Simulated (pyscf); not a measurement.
`[GaH]=[AsH]` + `[OH2]` -> `[OH][GaH][AsH2]`, an addition across a multiple bond or ene-type step (singlet surface; H–O broken, As–H, Ga–O formed). Single points on ωB97X-D3(BJ)/def2-SVP structures (PySCF, gas phase). MP2 and CC: frozen core, UHF for open shells. ΔMP2 is the change of the MP2 total energy from the triple- to the quadruple-zeta basis. Energies in kcal/mol from the separated reactants.

Small-basis levels: PySCF, no dispersion term, spherical d functions. AM1 to PM7: differences of heats of formation from MOPAC. GFN2-xTB: tblite. Cost: rough CPU time at the saddle relative to B3LYP/6-31G*+LANL2DZ, from one job on a shared machine.

```json
[
 {"level": "HF/STO-3G", "barrier": "7.1", "reaction energy": "-59.8", "cost": "0.2"},
 {"level": "HF/3-21G", "barrier": "-17.8", "reaction energy": "-62.9", "cost": "0.2"},
 {"level": "MP2/6-31G*+LANL2DZ", "barrier": "-2.1", "reaction energy": "-46.5", "cost": "0.1"},
 {"level": "SVWN5/6-31G*+LANL2DZ", "barrier": "-20.9", "reaction energy": "-48.0", "cost": "0.8"},
 {"level": "B3LYP/STO-3G", "barrier": "[?]", "reaction energy": "-60.9", "cost": "2"},
 {"level": "B3LYP/6-31G*+LANL2DZ", "barrier": "[?]", "reaction energy": "-45.9", "cost": "1"},
 {"level": "M06-2X/6-31G*+LANL2DZ", "barrier": "-7.1", "reaction energy": "-46.5", "cost": "2"},
 {"level": "B3LYP/6-311+G**+LANL2DZ", "barrier": "-1.8", "reaction energy": "-40.3", "cost": "1"},
 {"level": "GFN2-xTB", "barrier": "-16.3", "reaction energy": "-62.7", "cost": "–"},
 {"level": "AM1", "barrier": "48.2", "reaction energy": "+28.6", "cost": "–"},
 {"level": "PM6", "barrier": "6.6", "reaction energy": "-40.8", "cost": "–"},
 {"level": "PM7", "barrier": "-10.5", "reaction energy": "-50.6", "cost": "–"},
 {"level": "CCSD(T)/def2-TZVPP + ΔMP2(QZVPP)", "barrier": "[?]", "reaction energy": "-36.5", "cost": "–"}
]
```

### Question
Complete the blanks.

### Answer

- B3LYP/STO-3G, barrier: -10.4
- B3LYP/6-31G*+LANL2DZ, barrier: -6.0
- CCSD(T)/def2-TZVPP + ΔMP2(QZVPP), barrier: 2.2

Against the last row the barrier runs from -23.0 (SVWN5/6-31G*+LANL2DZ) to +46.1 kcal/mol (AM1). At HF/3-21G, MP2/6-31G*+LANL2DZ, SVWN5/6-31G*+LANL2DZ, B3LYP/STO-3G, B3LYP/6-31G*+LANL2DZ, M06-2X/6-31G*+LANL2DZ, B3LYP/6-311+G**+LANL2DZ, GFN2-xTB, PM7 this geometry lies under the separated reactants. That alone doesn't mean that the step has no barrier there, since the saddle is reached from a bound adduct. Each entry is a single point on another level's saddle. CCSD(T)/def2-TZVPP + ΔMP2(QZVPP) has limits of its own. On the reactant side the descent ends in an adduct with a Ga–O contact, 14.6 kcal/mol under the separated species and 13.5 kcal/mol under the saddle at ωB97X-D3(BJ)/def2-TZVP. What is counted as formed (Ga–O) is already present as a longer contact in the reactant adduct; forming that adduct is a step of its own. At ωB97X-D3(BJ) the barrier from the zero used here is -1.1 kcal/mol. HGa=AsH lies 12.3 kcal/mol over its isomer Ga–AsH₂ [singlet] (electronic energy, ωB97M-D3(BJ)). This is the saddle that the search found; another between the same sides may lie lower. The CCSD(T) − MP2 part came from the unnamed code, without density fitting, on the same reference. The frozen core leaves the outer d or s,p core shells of the metals and heavy elements correlated in the MP2 and CC values, and def2-TZVPP describes them poorly, which can shift differences by a few kcal/mol. In the def2 sets elements up to Kr have no core potential.
